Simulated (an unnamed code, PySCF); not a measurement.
Noncovalent pair: H2O (SMILES O) (first 3 atoms) with CH4O (SMILES CO); geometry from B3LYP-D3(BJ)/def2-TZVP, rigid monomers moved along the line of their centres of mass till O1···H9 is 3.44 Å.
(charge 0, multiplicity 1):
```xyz
9

O      0.14488    -0.00836    -0.15267
H     -0.32317    -0.70631    -0.62398
H     -0.14575     0.81884    -0.55223
C      0.63315    -0.32408     4.97399
O     -0.53310    -0.13593     4.19574
H      1.13516    -1.27351     4.74994
H      0.32940    -0.33973     6.02112
H      1.35862     0.48810     4.84103
H     -0.27982    -0.12146     3.26021
```

Counterpoise-corrected where a basis set is named; no monomer relaxation.

Frozen-core correlation. CBS(a, b) extrapolates the correlation energy as X⁻³ and adds the Hartree–Fock energy of set b.

Codes used: unnamed code; PySCF for the dispersion terms. Values without a source in brackets are computed.

PBE/def2-TZVPPD gives -1.34 kcal/mol for the interaction energy.

Where do these levels fall relative to PBE: PBE-D3(BJ)/def2-TZVPPD, r2SCAN/def2-TZVPPD, B3LYP/def2-TZVPPD, wB97M-V/def2-TZVPPD, MP2/CBS(aug-cc-pVDZ, aug-cc-pVTZ), MP2/CBS(aug-cc-pVDZ, aug-cc-pVTZ) + ΔCCSD(T)/aug-cc-pVDZ.

PBE-D3(BJ)/def2-TZVPPD -0.12; r2SCAN/def2-TZVPPD 0.02; B3LYP/def2-TZVPPD 0.13; wB97M-V/def2-TZVPPD -0.07; MP2/CBS(aug-cc-pVDZ, aug-cc-pVTZ) -0.06; MP2/CBS(aug-cc-pVDZ, aug-cc-pVTZ) + ΔCCSD(T)/aug-cc-pVDZ -0.05 kcal/mol. 2 of 6 lie above PBE; the widest gap is to B3LYP/def2-TZVPPD.
